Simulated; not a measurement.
# C5: harmonic vibrations and single point

Computed with an electronic-structure code (DFT wB97X-V, Gaussian basis cc-pVTZ, and further levels as typed in the inputs, unless a step's input says otherwise).

## Step 1: The structure to begin with

Bond lengths: C1–C2 1.444 Å, C2–C3 1.524 Å, C3–C4 1.445 Å, C1–C5 1.354 Å, C2–C5 1.709 Å, C3–C5 1.709 Å, C4–C5 1.354 Å. Angles: C1–C2–C3 99.1°, C1–C2–C5 50.0°, C3–C2–C5 63.5°, C2–C1–C5 75.2°, C2–C3–C4 99.1°, C2–C3–C5 63.5°, C4–C3–C5 50.0°, C3–C4–C5 75.2°, C1–C5–C2 54.8°, C1–C5–C3 94.4°, C1–C5–C4 147.6°, C2–C5–C3 53.0°, C2–C5–C4 94.4°, C3–C5–C4 54.8°.

Structure file:

```xyz
5

C     1.3289    0.0317   -0.2520
C     0.3890    0.9329    0.3733
C    -0.8751    0.5176   -0.3695
C    -1.0932   -0.7690    0.2500
C     0.2363   -0.7273   -0.0018
```

## Step 2: Harmonic vibrations: C5

It takes the final geometry of an earlier run.

File input.yaml:

```yaml
crystal:
  periodic: [false, false, false]
  atoms:
    - { symbol: C, position_ang: [1.32890325, 0.03174793, -0.25198411] }
    - { symbol: C, position_ang: [0.38899181, 0.93293383, 0.37326204] }
    - { symbol: C, position_ang: [-0.87507806, 0.51758076, -0.3695491] }
    - { symbol: C, position_ang: [-1.0931892, -0.76895468, 0.25003743] }
    - { symbol: C, position_ang: [0.23628319, -0.72732983, -0.00176626] }
basis:
  gaussian: { orbitals: cc-pVTZ }
hamiltonian:
  xc: { name: wB97X-V }
phonons: {}
```

Command:

```bash
dft run input.yaml --threads 4 --pin off --max-ram 6144MiB --backend cpu --events-out ev --progress --plain --runs-dir out
```

**Question.** How long does this run take on 4 threads of Arm Neoverse V2, shared host, and how much memory does it need?

About 56 s, with a peak of 0.32 GiB.
